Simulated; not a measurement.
CH2F2OS, SMILES OC(F)(F)S, vertical spin-state energies

Program: the Python package of the program (0.2.0).

Notebook, run cell by cell (the value of a cell's last expression is shown):

In [1]:
```python
import dft
```

In [2]:
```python
GEOMETRY = """
O     0.14140   -0.32080    1.45100
C     0.01380   -0.07570    0.05300
F    -0.80170   -1.05500   -0.45310
F     1.33320   -0.27830   -0.44080
S    -0.58680    1.52320   -0.42380
H     0.43530   -1.16500    1.48450
H    -0.47400    1.30360   -1.71650
"""
```

In [3]:
```python
mol = dft.Crystal.molecule()
for line in GEOMETRY.strip().splitlines():
    symbol, *xyz = line.split()
    mol = mol.atom(symbol, [float(v) for v in xyz])
```

In [4]:
```python
job = (
    mol.calculation()
    .basis(gaussian="def2-TZVP")
    .functional("r2scan0")
)
found = {}
for unpaired in [0, 2]:
    summary = job.spin("collinear", total=unpaired).run(threads=1, backend="cpu").report
    s = unpaired / 2
    found[unpaired] = summary["free_energy_ev"]
    print(f"2S+1 = {unpaired + 1}: E = {found[unpaired]:.5f} eV, <S^2> = {abs(summary['mean_field']['state']['spin_squared']):.3f} (pure state {s * (s + 1):.2f})")
lowest = min(found, key=found.get)
for unpaired, e in found.items():
    print(f"multiplicity {unpaired + 1}: {23.060548 * (e - found[lowest]):.1f} kcal/mol above the lowest")
```
```text
2S+1 = 1: E = -19383.53308 eV, <S^2> = 0.000 (pure state 0.00)
2S+1 = 3: E = -19378.16053 eV, <S^2> = 2.010 (pure state 2.00)
multiplicity 1: 0.0 kcal/mol above the lowest
multiplicity 3: 123.9 kcal/mol above the lowest
```

In order: multiplicity 1 (+0.00 eV) and multiplicity 3 (+5.37 eV), all at the one geometry.

Total energies depend on the basis set; only differences at equal settings carry meaning. The geometry is a force-field or estimated start, not a minimum of this method, and the basis set is short of its limit. All parts are taken at fixed geometry, without zero-point energy. 

Cost: 3 timed runs behind this (inputs of 7 atoms) needed 14 to 38 s of wall time each, on one thread of Arm Neoverse V2. The hosts were shared with other jobs. The program was a development build.
